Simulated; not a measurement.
**What a trial cell of Zr3Zn relaxes into**

Computed with DFT PBE, scalar-relativistic, plane waves, PAW.

The start puts Zr3Zn on the Na3As structure type (P6_3/mmc, No. 194), with Zn in place of As, Zr in place of Na, at a guessed volume.

The final relaxation ran on this input, with the default PAW datasets:

```yaml
crystal:
  lattice:
    - [4.7568274905, 0.0, 0.0]
    - [-2.3784137452, 4.1195334482, 0.0]
    - [0.0, 0.0, 8.774945045]
  atoms:
    - { symbol: Zr, position: [0.0, 0.0, 0.25] }
    - { symbol: Zr, position: [0.0, 0.0, 0.75] }
    - { symbol: Zr, position: [0.3333333333, 0.6666666667, 0.5769246021] }
    - { symbol: Zr, position: [0.6666666667, 0.3333333333, 0.0769246021] }
    - { symbol: Zr, position: [0.3333333333, 0.6666666667, 0.9230753979] }
    - { symbol: Zr, position: [0.6666666667, 0.3333333333, 0.4230753979] }
    - { symbol: Zn, position: [0.3333333333, 0.6666666667, 0.25] }
    - { symbol: Zn, position: [0.6666666667, 0.3333333333, 0.75] }
basis:
  ecutwfc: 420
kpoints:
  mp_grid: { grid: [12, 12, 4] }
hamiltonian:
  xc: pbe
scf:
  occupations: { method: gaussian, width: 0.1 }
output:
  forces: true
  stress: true
  eigenvalues: true
relax:
  adjacent_minimum: "off"
  f_tol: 0.01
  max_steps: 80
  cell: { stress_tol: 0.05 }
```

Launched as:

```bash
dft run input.yaml --threads 1 --pin off --max-ram 2560MiB --backend cpu --events-out ev --progress --plain --runs-dir out
```

The run took 2.7 min on 1 thread of Arm Neoverse V1, on a shared host, peak memory 0.7 GiB.

The program printed at the end:

```
SCF converged after 6 iterations
Free energy (F): -31740.790620 eV
Harris-Foulkes:  -31740.790620 eV  (|F-HF|=1.46e-11)
Internal energy: -31740.746676 eV  (E = F + TS)
E sigma→0 (E₀):  -31740.768648 eV
Entropy (-TS):   -0.043944 eV (-5.493 meV/atom)
Fermi energy:    12.920141 eV
--- Per-component energies (eV) ---
  E_band       = -482.059333
  E_kinetic    = 2259.805060
  E_local      = -7286.532297  (includes V_loc(G=0)·N_el)
  E_nonlocal   = 1698.042247
  E_hartree    = 2676.107042
  E_xc         = -1246.173120
  E_vxc        = -1251.860304  (∫ρ·V_xc dr)
  E_paw        = -21366.979935  (= ΣΔE_a)
  E_vpaw       = -1253.727456  (= ΣTr[D̂ρ^β])
  E_aug_tail   = -0.000572  (compensation charges beyond the density's cutoff)
  E_ewald      = -8475.015102
  E_smearing   = -0.043944  (= −TS)
  E_closure    =  0.000000  (closes the sum)
  Σ components = -31740.790620   (vs F -31740.790620, Δ=0.00e0)
--- Forces (eV/Å), atoms counted from 1 ---
  atom   1  Zr     0.00000000     0.00000000     0.00000000
  atom   2  Zr     0.00000000     0.00000000     0.00000000
  atom   3  Zr     0.00000000     0.00000000    -0.00174832
  atom   4  Zr     0.00000000     0.00000000    -0.00174832
  atom   5  Zr     0.00000000     0.00000000     0.00174832
  atom   6  Zr     0.00000000     0.00000000     0.00174832
  atom   7  Zn     0.00000000     0.00000000     0.00000000
  atom   8  Zn     0.00000000     0.00000000     0.00000000
  max |Σ_I F_I| component: 1.56e-17 eV/Å
--- Stress (GPa, compression-positive) ---
        0.025979       0.000000       0.000000
        0.000000       0.025979       0.000000
        0.000000       0.000000       0.012123
  P = ⅓ Tr σ = 0.0214 GPa (0.214 kbar)
--- Relaxed structure (3 steps of the walk, 3 accepted, 1 SCFs on fresh bases) ---
  F+E_penalty+E_count = -31740.79062010 eV   max|allowed force component| = 1.748e-3 eV/Å   (the final SCF, on the basis selected at the relaxed cell)
  cell:  # Å, volume = 171.6220 Å³
    - [4.747340, 0.000000, 0.0]
    - [-2.373670, 4.111317, 0.0]
    - [0.0, 0.0, 8.793094]
  atoms:
    - { symbol: Zr, position: [0.000000, 0.000000, 0.25] }
    - { symbol: Zr, position: [0.000000, 0.000000, 0.750000] }
    - { symbol: Zr, position: [0.333333, 0.666667, 0.576263] }
    - { symbol: Zr, position: [0.666667, 0.333333, 0.076263] }
    - { symbol: Zr, position: [0.333333, 0.666667, 0.923737] }
    - { symbol: Zr, position: [0.666667, 0.333333, 0.423737] }
    - { symbol: Zn, position: [0.333333, 0.666667, 0.25] }
    - { symbol: Zn, position: [0.666667, 0.333333, 0.750000] }
```

Total energies depend on the potentials used, so only differences within one code and one set of settings carry meaning.

The result has space group P6_3/mmc (No. 194). Zr on Wyckoff site b (2 atoms of the primitive cell) has 3 Zn at 2.74 Å and 6 Zr at 3.14 Å; Zr on Wyckoff site f (4 atoms of the primitive cell) is coordinated by 1 Zn at 2.87 Å, 7 Zr at 3.05–3.14 Å and 3 Zn at 3.14 Å; Zn has 5 Zr at 2.74–2.87 Å and 6 Zr at 3.14 Å.

Against the elements it lies at 0.04 eV/atom. The zero of energy is the elements' standard structures at the same level; no fitted shifts are applied.

For metals, differences of a few meV/atom aren't resolved.

A structure relaxed within its symmetry needn't be a true minimum.